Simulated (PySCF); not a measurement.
Predicted microwave data (wB97X-D/def2-SVPD in PySCF (dipole) on a GFN2-xTB geometry, gas phase) for one isomer of C4H5F:

```
Rotational constants : A = 10636, B = 3765, C = 3078 MHz
Dipole components    : |μa| = 1.08 D, |μb| = 0.75 D, |μc| = 0.02 D
Inertial defect      : -17.55 u·Å²
κ                    : -0.82
```

**Question.** Which structure is it? (One computed conformer of each.)
A. `F[C@H]1C=CC1`
B. `C[C@@H]1C=C1F`
C. `FC=C1CC1`
D. `C=C1C[C@@H]1F` (2-fluoro-1-methylenecyclopropane)
E. `[CH2:1]=[CH:2][C:3](=[CH2:4])[F:5]` with C1–C2–C3–C4 180°

**Answer.** B. It is C[C@@H]1C=C1F, an asymmetric top, point group C1. The candidates at the same level (rigid rotor, commonest isotopes):

```tsv
SMILES	A (MHz)	B (MHz)	C (MHz)	μa (D)	μb (D)	μc (D)	Δ (u·Å²)	point group	rotor
C[C@@H]1C=C1F	10636	3765	3078	1.08	0.75	0.02	-17.55	C1	asymmetric top
F[C@H]1C=CC1	11149	4870	3838	1.85	0.16	0.77	-17.42	–	asymmetric top
C=C1C[C@@H]1F	10037	4148	3260	1.32	1.09	0.71	-17.16	C1	asymmetric top
C=CC(=C)F	10007	4304	3009	0.36	1.44	0.00	0.00	Cs	asymmetric top
FC=C1CC1	15983	3176	2744	1.82	0.77	0.00	-6.59	Cs	near-prolate asymmetric top
```

`FC=C1CC1` has A 50 % too high; `F[C@H]1C=CC1` has B 29 % too high; `C=CC(=C)F` has B 14 % too high; `C=C1C[C@@H]1F` has B 10 % too high. No structure here is proved a minimum.

Run times: 5 timed runs behind this (TDDFT wB97X-D/def2-SVPD; inputs of 10 atoms) needed 10 to 26 s of wall time each (median 22 s), on one thread of Arm Neoverse N1 (where recorded). Some hosts were shared with other jobs, which can slow a run.
